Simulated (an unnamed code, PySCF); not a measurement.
Pulling on the Na1–Cl2 bond in NaCl (multiplicity 1 held). Energies count from the point at 2.363 Å.


Restricted levels (R-, RO-) in cc, def2 and unpolarised 6-31G sets keep to the state of the molecule at rest. Unrestricted levels (U-) break spin symmetry where that is lower. Left out are points that failed, MP2 points that dive below the minimum, coupled-cluster points behind a jump of the amplitudes or a sharp parting from full CI or MRCI, small-basis points behind a change of solution, and semi-empirical points at long bonds. Levels need not reach the same state.

Cores are frozen in the correlated methods. Rows in 6-31G* carry no dispersion term and start afresh at each structure (6-31G* with six Cartesian d functions).

Codes used: unnamed code (Gaussian orbitals); PySCF for 6-31G* rows.

Energies in kJ/mol.

```json
[
 {"R (Å)": "1.890", "U-HF/6-31G*": "165", "R-PBE/def2-TZVPPD": "145", "U-r2SCAN/def2-TZVPPD": "148", "R-CCSD/def2-TZVPPD": "162"},
 {"R (Å)": "2.127", "U-HF/6-31G*": "33", "R-PBE/def2-TZVPPD": "26", "U-r2SCAN/def2-TZVPPD": "26", "R-CCSD/def2-TZVPPD": "32"},
 {"R (Å)": "2.363", "U-HF/6-31G*": "0", "R-PBE/def2-TZVPPD": "0", "U-r2SCAN/def2-TZVPPD": "0", "R-CCSD/def2-TZVPPD": "0"},
 {"R (Å)": "2.599", "U-HF/6-31G*": "10", "R-PBE/def2-TZVPPD": "12", "U-r2SCAN/def2-TZVPPD": "13", "R-CCSD/def2-TZVPPD": "10"},
 {"R (Å)": "2.836", "U-HF/6-31G*": "37", "R-PBE/def2-TZVPPD": "38", "U-r2SCAN/def2-TZVPPD": "40", "R-CCSD/def2-TZVPPD": "35"},
 {"R (Å)": "3.190", "U-HF/6-31G*": "86", "R-PBE/def2-TZVPPD": "83", "U-r2SCAN/def2-TZVPPD": "87", "R-CCSD/def2-TZVPPD": "81"},
 {"R (Å)": "3.544", "U-HF/6-31G*": "134", "R-PBE/def2-TZVPPD": "126", "U-r2SCAN/def2-TZVPPD": "131", "R-CCSD/def2-TZVPPD": "125"},
 {"R (Å)": "4.135", "U-HF/6-31G*": "200", "R-PBE/def2-TZVPPD": "183", "U-r2SCAN/def2-TZVPPD": "193", "R-CCSD/def2-TZVPPD": "188"},
 {"R (Å)": "4.726", "U-HF/6-31G*": "252", "R-PBE/def2-TZVPPD": "222", "U-r2SCAN/def2-TZVPPD": "235", "R-CCSD/def2-TZVPPD": "236"},
 {"R (Å)": "5.435", "U-HF/6-31G*": "296", "R-PBE/def2-TZVPPD": "253", "U-r2SCAN/def2-TZVPPD": "265", "R-CCSD/def2-TZVPPD": "279"},
 {"R (Å)": "6.380", "U-HF/6-31G*": "339", "R-PBE/def2-TZVPPD": "276", "U-r2SCAN/def2-TZVPPD": "286", "R-CCSD/def2-TZVPPD": "319"},
 {"R (Å)": "7.561", "U-HF/6-31G*": "377", "R-PBE/def2-TZVPPD": "292", "U-r2SCAN/def2-TZVPPD": "299", "R-CCSD/def2-TZVPPD": "355"},
 {"R (Å)": "9.452", "U-HF/6-31G*": "left out", "R-PBE/def2-TZVPPD": "305", "U-r2SCAN/def2-TZVPPD": "310", "R-CCSD/def2-TZVPPD": "392"}
]
```

Doubts at one or more of the structures used: a restricted determinant that unrestricted orbitals would lower (R-PBE/def2-TZVPPD, R-CCSD/def2-TZVPPD); a spin-contaminated determinant (U-r2SCAN/def2-TZVPPD).

The unnamed code is a quantum-chemistry and plane-wave program.
